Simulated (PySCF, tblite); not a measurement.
**N2Cl2, a complex of two parts: infrared bands, NMR shifts, interaction energy and core binding energies**

What infrared bands, NMR shifts, interaction energy and core binding energies should one expect for `ClCl` with `N#N`?

Computed with tblite 0.8.0 and PySCF 2.14.0; each step states its level. No surroundings beyond the atoms listed, unless a continuum is named. Atoms count from 0, parts from 1.

### Step 1. The system as given

4 atoms, charge 0, multiplicity 1; geometry: rigid parts in contact. Parts: 1 = atoms 0–1, `ClCl`, charge 0; 2 = atoms 2–3, `N#N`, charge 0.

### Step 2. Bringing the parts together with GFN2-xTB

The job: settings as JSON, then the geometry in Å.

```
{"job": {"kind": "dock", "xc": "GFN2-xTB", "basis": "xTB"}, "charge": 0, "multiplicity": 1, "parts": [{"atoms": "0-1", "charge": 0, "multiplicity": 1}, {"atoms": "2-3", "charge": 0, "multiplicity": 1}]}
Cl     1.008543    -0.011913     0.001615
Cl    -1.008543     0.011913    -0.001615
N      0.917736    -2.088891    -1.933948
N      0.033522    -2.638337    -2.283702
```

Method: GFN2-xTB search for minima from random contacts, gas phase.

The run is started by

```bash
> OMP_NUM_THREADS=1 python cluster_run.py task.json out
```

One launch serves the whole session: the jobs run in the order shown.

The log of the run:

```text
step      E/eV     max force
  0    -403.91587    0.145
  1    -403.91633    0.213
  2    -403.92151    0.432
  3    -403.92804    0.872
  4    -403.93148    0.444
  5    -403.93447    0.296
  6    -403.93590    0.102
  7    -403.93626    0.488
  8    -403.93711    0.023
  9    -403.93738    0.057
 10    -403.93747    0.177
 11    -403.93756    0.036
 12    -403.93759    0.011

distinct minima (kcal/mol above the one taken): 0.00 0.20
by PBE0-D3(BJ)/def2-SVP single points: 0.00 0.53
binding energy -0.733 kcal/mol
```

Step by step:

| step | energy from step 0 (eV) | largest force (eV/Å) |
| --- | --- | --- |
| 0 | 0.0000 | 0.1445 |
| 1 | -0.0005 | 0.2136 |
| 2 | -0.0056 | 0.4319 |
| 3 | -0.0122 | 0.8729 |
| 4 | -0.0156 | 0.4447 |
| 5 | -0.0186 | 0.2959 |
| 6 | -0.0200 | 0.1017 |
| 7 | -0.0204 | 0.4873 |
| 8 | -0.0212 | 0.0232 |
| 9 | -0.0215 | 0.0572 |
| 10 | -0.0216 | 0.1766 |
| 11 | -0.0217 | 0.0362 |
| 12 | -0.0217 | 0.0107 |

Distances of close pairs at the start and the end, largest changes first:

| bond | before (Å) | after (Å) | change (Å) |
| --- | --- | --- | --- |
| N2–N3 | 1.098 | 1.098 | +0.000 |
| Cl0–Cl1 | 2.017 | 2.017 | +0.000 |

Contacts between the parts in the structure taken on (a selection, picked against the atoms' radii; other short pairs can be missing):

| atoms | distance (Å) | kind (by distance and angle) | angle (°) |
| --- | --- | --- | --- |
| Cl0···N2 | 3.35 | inside the van der Waals sum | – |

Minima and a leading contact of each: 0.00 kcal/mol, Cl0···N2 3.35 Å (inside the van der Waals sum); 0.20 kcal/mol, Cl0···N3 3.26 Å (inside the van der Waals sum).

### Step 3. Harmonic vibrations: GFN2-xTB

The job: settings as JSON, then the geometry in Å.

```
{"job": {"kind": "ir", "xc": "GFN2-xTB", "basis": "xTB"}, "charge": 0, "multiplicity": 1, "parts": [{"atoms": "0-1", "charge": 0, "multiplicity": 1}, {"atoms": "2-3", "charge": 0, "multiplicity": 1}]}
Cl     0.985331     0.155221     0.162679
Cl    -1.022233     0.026062     0.011797
N      1.013905    -2.287808    -2.135521
N     -0.025746    -2.620703    -2.256605
```

With the program's defaults for keys left out, this is: GFN2-xTB harmonic vibrations, gas phase.

The log of the run:

```text
mode    cm-1     km/mol
  1      17.6      0.00
  2      22.3      0.01
  3      28.9      0.02
  4      42.0      0.04
  5     509.8      0.01
  6    2436.3      0.16
```

The strongest bands and the atoms that carry them:

| cm⁻¹ | km/mol | atoms |
| --- | --- | --- |
| 2436 | 0.2 | N3 50 %, N2 50 % |

Strongest bands of the parts alone (cm⁻¹, km/mol): part 1: 510 (0); part 2: 2438 (0).

On forming the cluster at 298.15 K and 1 atm (harmonic, kcal/mol): zero-point energy +0.15, all enthalpy terms beyond the electronic energy +0.59, −TΔS +4.45.

### Step 4. Geometry optimisation at PBE0-D3(BJ)/def2-SVPD

The job: settings as JSON, then the geometry in Å.

```
{"job": {"xc": "PBE0", "basis": "def2-SVPD", "d3": "d3bj", "grid": 2, "kind": "geom", "shake": 0.01}, "charge": 0, "multiplicity": 1, "parts": [{"atoms": "0-1", "charge": 0, "multiplicity": 1}, {"atoms": "2-3", "charge": 0, "multiplicity": 1}]}
Cl     1.005741     0.129664     0.166860
Cl    -1.027911     0.021536     0.009641
N      0.993705    -2.290127    -2.144173
N      0.007484    -2.618445    -2.260132
```

The log of the run:

```text
step   0  E = -1029.08829564  max force = 0.187746
step   1  E = -1029.09757916  max force = 0.020348
step   2  E = -1029.09770214  max force = 0.005980
step   3  E = -1029.09771702  max force = 0.000168
optimisation converged
```

Wall time 8.4 s (1 thread of Intel Xeon Platinum 8559C, shared host); peak memory 0.41 GiB.

The steps of the relaxation:

| step | energy from step 0 (eV) | largest force component (eV/Å) |
| --- | --- | --- |
| 0 | 0.0000 | 9.6543 |
| 1 | -0.2526 | 1.0463 |
| 2 | -0.2560 | 0.3075 |
| 3 | -0.2564 | 0.0086 |

Distances of close pairs at the start and the end, largest changes first:

| bond | before (Å) | after (Å) | change (Å) |
| --- | --- | --- | --- |
| N2–N3 | 1.046 | 1.098 | +0.052 |
| Cl0–Cl1 | 2.043 | 2.028 | -0.014 |

The next job starts from the end point, and lists it.

| at the end point | value |
| --- | --- |
| rotational constants (GHz, main isotopes) | 6.297, 1.921, 1.474 |
| dipole moment (D) | 0.03 |

Contacts at the end point (a selection, picked against the atoms' radii; other short pairs can be missing):

| atoms | distance (Å) | kind (by distance and angle) | angle (°) |
| --- | --- | --- | --- |
| Cl0···N2 | 3.60 | at van der Waals distance | – |

Against the parts relaxed at this level the binding energy is -1.32 kcal/mol, without counterpoise.

### Step 5. Nuclear shieldings: PBE0/pcSseg-1

The job: settings as JSON, then the geometry in Å.

```
{"job": {"kind": "nmr", "xc": "PBE0", "basis": "pcSseg-1"}, "charge": 0, "multiplicity": 1, "parts": [{"atoms": "0-1", "charge": 0, "multiplicity": 1}, {"atoms": "2-3", "charge": 0, "multiplicity": 1}]}
Cl     0.989147     0.234639     0.265686
Cl    -1.016773     0.040149     0.034977
N      1.029323    -2.364217    -2.224164
N     -0.022711    -2.667965    -2.304330
```

Method: GIAO PBE0/pcSseg-1 NMR shielding, non-relativistic, gas phase.

The log of the run:

```text
coarse grid: 5376 points
cycle   1  E = -1029.3840316531  dE =  2.437e-01  |g| = 1.705e-01  |ddm| = 2.026e+00
cycle   2  E = -1029.3873991150  dE = -3.367e-03  |g| = 1.082e-01  |ddm| = 2.012e-01
cycle   3  E = -1029.3900993624  dE = -2.700e-03  |g| = 1.739e-02  |ddm| = 9.558e-02
cycle   4  E = -1029.3901706646  dE = -7.130e-05  |g| = 4.499e-03  |ddm| = 1.703e-02
cycle   5  E = -1029.3901739453  dE = -3.281e-06  |g| = 2.107e-03  |ddm| = 3.969e-03
final grid: 45480 points
cycle   6  E = -1029.4068613692  dE = -1.133e-05  |g| = 6.392e-03  |ddm| = 1.171e-02
cycle   7  E = -1029.4068388769  dE =  2.249e-05  |g| = 1.242e-02  |ddm| = 8.689e-03
cycle   8  E = -1029.4068672914  dE = -2.841e-05  |g| = 1.888e-03  |ddm| = 6.190e-03
cycle   9  E = -1029.4068679170  dE = -6.256e-07  |g| = 1.153e-04  |ddm| = 1.092e-03
cycle  10  E = -1029.4068679195  dE = -2.529e-09  |g| = 5.253e-05  |ddm| = 1.477e-04
cycle  11  E = -1029.4068679202  dE = -7.067e-10  |g| = 9.457e-06  |ddm| = 5.798e-05
converged SCF energy = -1029.4068679202

GIAO shielding tensors (ppm)
atom      isotropic    diamagn.    paramagn.     s11        s22        s33       span
  0 Cl     519.157    1145.226    -626.069    202.576    206.019   1148.877    946.301
  1 Cl     523.285    1145.388    -622.103    207.719    211.087   1151.048    943.329
  2 N      -95.699     324.216    -419.915   -312.952   -311.609    337.466    650.418
  3 N      -95.880     324.274    -420.153   -312.828   -311.806    336.994    649.823

== part 1 alone, relaxed ==
coarse grid: 3248 points
cycle   1  E = -920.0030728857  dE =  1.054e-01  |g| = 1.396e-01  |ddm| = 1.390e+00
cycle   2  E = -920.0051427530  dE = -2.070e-03  |g| = 9.353e-02  |ddm| = 1.595e-01
cycle   3  E = -920.0072578454  dE = -2.115e-03  |g| = 1.451e-02  |ddm| = 8.394e-02
cycle   4  E = -920.0073101659  dE = -5.232e-05  |g| = 1.641e-03  |ddm| = 1.333e-02
cycle   5  E = -920.0073106281  dE = -4.622e-07  |g| = 1.568e-04  |ddm| = 1.990e-03
final grid: 23496 points
cycle   6  E = -920.0162856947  dE = -1.137e-05  |g| = 3.108e-03  |ddm| = 5.610e-03
cycle   7  E = -920.0162861126  dE = -4.179e-07  |g| = 1.405e-03  |ddm| = 2.910e-03
cycle   8  E = -920.0162862897  dE = -1.771e-07  |g| = 1.172e-04  |ddm| = 1.213e-03
cycle   9  E = -920.0162862928  dE = -3.080e-09  |g| = 2.946e-05  |ddm| = 1.457e-04
cycle  10  E = -920.0162862930  dE = -2.118e-10  |g| = 3.432e-06  |ddm| = 2.304e-05
converged SCF energy = -920.0162862930

GIAO shielding tensors (ppm)
atom      isotropic    diamagn.    paramagn.     s11        s22        s33       span
  0 Cl     520.891    1143.497    -622.606    203.527    203.528   1155.618    952.090
  1 Cl     520.891    1143.497    -622.606    203.527    203.528   1155.618    952.090

== part 2 alone, relaxed ==
coarse grid: 2128 points
cycle   1  E = -109.3805174531  dE =  1.347e-01  |g| = 9.516e-02  |ddm| = 1.468e+00
cycle   2  E = -109.3818043320  dE = -1.287e-03  |g| = 4.985e-02  |ddm| = 1.175e-01
cycle   3  E = -109.3822985072  dE = -4.942e-04  |g| = 4.204e-03  |ddm| = 3.832e-02
cycle   4  E = -109.3823022097  dE = -3.702e-06  |g| = 6.774e-04  |ddm| = 3.575e-03
final grid: 21984 points
cycle   5  E = -109.3901072293  dE = -3.834e-06  |g| = 2.266e-03  |ddm| = 9.329e-03
cycle   6  E = -109.3901079006  dE = -6.713e-07  |g| = 1.397e-03  |ddm| = 2.736e-03
cycle   7  E = -109.3901083073  dE = -4.067e-07  |g| = 2.658e-05  |ddm| = 1.023e-03
cycle   8  E = -109.3901083074  dE = -9.805e-11  |g| = 3.100e-06  |ddm| = 2.564e-05
converged SCF energy = -109.3901083074

GIAO shielding tensors (ppm)
atom      isotropic    diamagn.    paramagn.     s11        s22        s33       span
  0 N      -95.631     324.390    -420.021   -313.250   -313.250    339.607    652.857
  1 N      -95.631     324.390    -420.021   -313.250   -313.250    339.607    652.857
```

Run time: 4.2 s. Hardware: 1 thread of Intel Xeon Platinum 8559C, shared host; peak memory 0.41 GiB.

No reference compound was run at this level, so shieldings alone are listed.

| atoms | environment | σ (ppm) |
| --- | --- | --- |
| Cl0 | chlorine bonded to Cl | 519 |
| Cl1 | chlorine bonded to Cl | 523 |
| N3 | nitrogen bonded to N | -95.9 |
| N2 | nitrogen bonded to N | -95.7 |

The run also stored atomic charges by several schemes (e):

| atoms | Mulliken | IAO | Hirshfeld | ESP fit |
| --- | --- | --- | --- | --- |
| Cl0 | 0.00 | 0.00 | 0.00 | 0.00 |
| Cl1 | 0.00 | 0.00 | 0.00 | 0.01 |
| N2 | 0.00 | 0.00 | 0.00 | 0.00 |
| N3 | 0.00 | 0.00 | 0.00 | -0.01 |

Mayer bond orders: Cl0–Cl1 0.99, N2–N3 2.77.

Against the parts alone, each relaxed by itself:

| atom | σ alone (ppm) | σ in the cluster | shift on binding (ppm) |
| --- | --- | --- | --- |
| Cl1 | 520.89 | 523.28 | -2.39 |
| Cl0 | 520.89 | 519.16 | +1.73 |
| N3 | -95.63 | -95.88 | +0.25 |
| N2 | -95.63 | -95.70 | +0.07 |

### Step 6. Interaction energy: PBE0-D3(BJ)/def2-TZVPD

The job: settings as JSON, then the geometry in Å.

```
{"job": {"kind": "inter", "xc": "PBE0", "basis": "def2-TZVPD", "disp": "d3bj", "pairs": false}, "charge": 0, "multiplicity": 1, "parts": [{"atoms": "0-1", "charge": 0, "multiplicity": 1}, {"atoms": "2-3", "charge": 0, "multiplicity": 1}]}
Cl     0.989147     0.234639     0.265686
Cl    -1.016773     0.040149     0.034977
N      1.029323    -2.364217    -2.224164
N     -0.022711    -2.667965    -2.304330
```

With the program's defaults for keys left out, this is: PBE0-D3(BJ)/def2-TZVPD interaction energy, counterpoise and uncorrected, gas phase.

The log of the run:

```text
part 1, own basis, geometry of the cluster
coarse grid: 3248 points
cycle   1  E = -920.0852173196  dE =  1.023e-01  |g| = 1.607e-01  |ddm| = 1.191e+00
cycle   2  E = -920.0875678233  dE = -2.351e-03  |g| = 8.722e-02  |ddm| = 1.234e-01
cycle   3  E = -920.0889443517  dE = -1.377e-03  |g| = 3.228e-02  |ddm| = 7.016e-02
cycle   4  E = -920.0891952533  dE = -2.509e-04  |g| = 5.488e-04  |ddm| = 2.039e-02
cycle   5  E = -920.0891953640  dE = -1.106e-07  |g| = 2.318e-04  |ddm| = 9.501e-04
final grid: 23496 points
cycle   6  E = -920.0901790716  dE = -8.862e-06  |g| = 2.826e-03  |ddm| = 8.277e-03
cycle   7  E = -920.0901795537  dE = -4.821e-07  |g| = 1.650e-03  |ddm| = 3.315e-03
cycle   8  E = -920.0901798647  dE = -3.110e-07  |g| = 1.742e-04  |ddm| = 1.345e-03
cycle   9  E = -920.0901798718  dE = -7.052e-09  |g| = 3.638e-05  |ddm| = 1.295e-04
cycle  10  E = -920.0901798721  dE = -2.908e-10  |g| = 2.678e-06  |ddm| = 2.133e-05
converged SCF energy = -920.0901798721

part 2, own basis, geometry of the cluster
coarse grid: 2128 points
cycle   1  E = -109.4494622906  dE =  1.289e-01  |g| = 1.034e-01  |ddm| = 1.274e+00
cycle   2  E = -109.4509048348  dE = -1.443e-03  |g| = 4.773e-02  |ddm| = 1.017e-01
cycle   3  E = -109.4513345815  dE = -4.297e-04  |g| = 9.088e-03  |ddm| = 3.547e-02
cycle   4  E = -109.4513511060  dE = -1.652e-05  |g| = 5.141e-04  |ddm| = 5.382e-03
cycle   5  E = -109.4513511534  dE = -4.743e-08  |g| = 7.827e-05  |ddm| = 4.403e-04
final grid: 21984 points
cycle   6  E = -109.4465939469  dE = -6.333e-06  |g| = 2.477e-03  |ddm| = 4.968e-02
cycle   7  E = -109.4465945712  dE = -6.243e-07  |g| = 1.550e-03  |ddm| = 2.561e-03
cycle   8  E = -109.4465950493  dE = -4.781e-07  |g| = 4.588e-05  |ddm| = 9.593e-04
cycle   9  E = -109.4465950497  dE = -4.115e-10  |g| = 5.026e-06  |ddm| = 4.975e-05
converged SCF energy = -109.4465950497

part 1, own basis, relaxed alone
coarse grid: 3248 points
cycle   1  E = -920.0848714646  dE =  1.015e-01  |g| = 1.608e-01  |ddm| = 1.191e+00
cycle   2  E = -920.0872219255  dE = -2.350e-03  |g| = 8.738e-02  |ddm| = 1.235e-01
cycle   3  E = -920.0886047601  dE = -1.383e-03  |g| = 3.229e-02  |ddm| = 7.027e-02
cycle   4  E = -920.0888558871  dE = -2.511e-04  |g| = 5.428e-04  |ddm| = 2.039e-02
cycle   5  E = -920.0888559965  dE = -1.094e-07  |g| = 2.231e-04  |ddm| = 9.351e-04
final grid: 23496 points
cycle   6  E = -920.0901491536  dE = -8.697e-06  |g| = 2.710e-03  |ddm| = 7.427e-03
cycle   7  E = -920.0901495872  dE = -4.336e-07  |g| = 1.504e-03  |ddm| = 3.013e-03
cycle   8  E = -920.0901498266  dE = -2.394e-07  |g| = 1.106e-04  |ddm| = 1.207e-03
cycle   9  E = -920.0901498292  dE = -2.607e-09  |g| = 4.178e-05  |ddm| = 9.887e-05
cycle  10  E = -920.0901498296  dE = -3.939e-10  |g| = 3.005e-06  |ddm| = 2.416e-05
converged SCF energy = -920.0901498296

part 2, own basis, relaxed alone
coarse grid: 2128 points
cycle   1  E = -109.4494707529  dE =  1.300e-01  |g| = 1.032e-01  |ddm| = 1.274e+00
cycle   2  E = -109.4509063185  dE = -1.436e-03  |g| = 4.741e-02  |ddm| = 1.012e-01
cycle   3  E = -109.4513298755  dE = -4.236e-04  |g| = 9.129e-03  |ddm| = 3.530e-02
cycle   4  E = -109.4513465423  dE = -1.667e-05  |g| = 5.133e-04  |ddm| = 5.396e-03
cycle   5  E = -109.4513465896  dE = -4.730e-08  |g| = 7.832e-05  |ddm| = 4.402e-04
final grid: 21984 points
cycle   6  E = -109.4466154494  dE = -6.279e-06  |g| = 2.456e-03  |ddm| = 4.590e-02
cycle   7  E = -109.4466160622  dE = -6.128e-07  |g| = 1.535e-03  |ddm| = 2.506e-03
cycle   8  E = -109.4466165309  dE = -4.687e-07  |g| = 4.658e-05  |ddm| = 9.498e-04
cycle   9  E = -109.4466165314  dE = -4.215e-10  |g| = 5.125e-06  |ddm| = 4.921e-05
converged SCF energy = -109.4466165314

cluster
final grid: 45480 points
cycle   1  E = -1029.5369764753  dE = -3.173e-04  |g| = 4.267e-03  |ddm| = 1.374e-01
cycle   2  E = -1029.5369787008  dE = -2.226e-06  |g| = 4.284e-03  |ddm| = 8.693e-03
cycle   3  E = -1029.5369822007  dE = -3.500e-06  |g| = 1.907e-03  |ddm| = 3.017e-03
cycle   4  E = -1029.5369828685  dE = -6.678e-07  |g| = 4.807e-04  |ddm| = 1.016e-03
cycle   5  E = -1029.5369829083  dE = -3.980e-08  |g| = 1.982e-04  |ddm| = 3.495e-04
cycle   6  E = -1029.5369829174  dE = -9.084e-09  |g| = 4.362e-05  |ddm| = 1.694e-04
cycle   7  E = -1029.5369829179  dE = -4.864e-10  |g| = 6.382e-06  |ddm| = 3.651e-05
converged SCF energy = -1029.5369829179

part 1 in the basis of the cluster
final grid: 45480 points
cycle   1  E = -920.0902522971  dE = -7.496e-05  |g| = 4.637e-04  |ddm| = 1.039e-01
cycle   2  E = -920.0902523901  dE = -9.306e-08  |g| = 7.432e-05  |ddm| = 3.100e-03
cycle   3  E = -920.0902523903  dE = -1.420e-10  |g| = 7.418e-05  |ddm| = 2.475e-04
cycle   4  E = -920.0902523916  dE = -1.307e-09  |g| = 4.518e-06  |ddm| = 4.836e-05
cycle   5  E = -920.0902523916  dE = -5.230e-12  |g| = 2.168e-06  |ddm| = 6.575e-06
converged SCF energy = -920.0902523916

part 2 in the basis of the cluster
final grid: 45480 points
cycle   1  E = -109.4466237616  dE = -2.862e-05  |g| = 3.750e-04  |ddm| = 4.969e-02
cycle   2  E = -109.4466238574  dE = -9.586e-08  |g| = 1.022e-04  |ddm| = 2.269e-03
cycle   3  E = -109.4466238595  dE = -2.071e-09  |g| = 4.854e-05  |ddm| = 1.590e-04
cycle   4  E = -109.4466238600  dE = -4.803e-10  |g| = 1.829e-06  |ddm| = 3.502e-05
converged SCF energy = -109.4466238600

Interaction energy (kcal/mol)
  counterpoise       -0.783
  uncorrected        -0.848
  dispersion part    -0.716
  deformation        -0.005
  binding            -0.788

Decomposition of the uncorrected value (kcal/mol)
  electrostatic      -0.317
  Pauli               0.388
  orbital            -0.203
  dispersion         -0.716

Charge of each part in the cluster: 0.001 -0.001
```

It took 6.7 s on 1 thread of Intel Xeon Platinum 8559C, shared host; peak memory 0.55 GiB.

Contacts at this geometry (a selection, picked against the atoms' radii; other short pairs can be missing):

| atoms | distance (Å) | kind (by distance and angle) | angle (°) |
| --- | --- | --- | --- |
| Cl0···N2 | 3.60 | at van der Waals distance | – |

The decomposition goes in steps from the parts' own densities: electrostatics between them unchanged, then the rise on making their orbitals orthogonal (called Pauli here; it holds the exchange-correlation between the parts too, so it can be small or negative at long range), then orbital relaxation, then the dispersion term. Charges of the parts share the cluster's density out in proportion to the parts' own densities.

The SCF energies in the log hold no dispersion term; the tabulated energies do.

The parts:

| part | SMILES | deformation (kcal/mol) | HOMO alone (eV) | charge in the cluster (e) |
| --- | --- | --- | --- | --- |
| 1 | ClCl | -0.02 | -8.83 | 0.001 |
| 2 | N#N | 0.01 | -12.20 | -0.001 |

A deformation below zero shows that the part was relaxed at another level.

(Continued in part 2 of 3.)
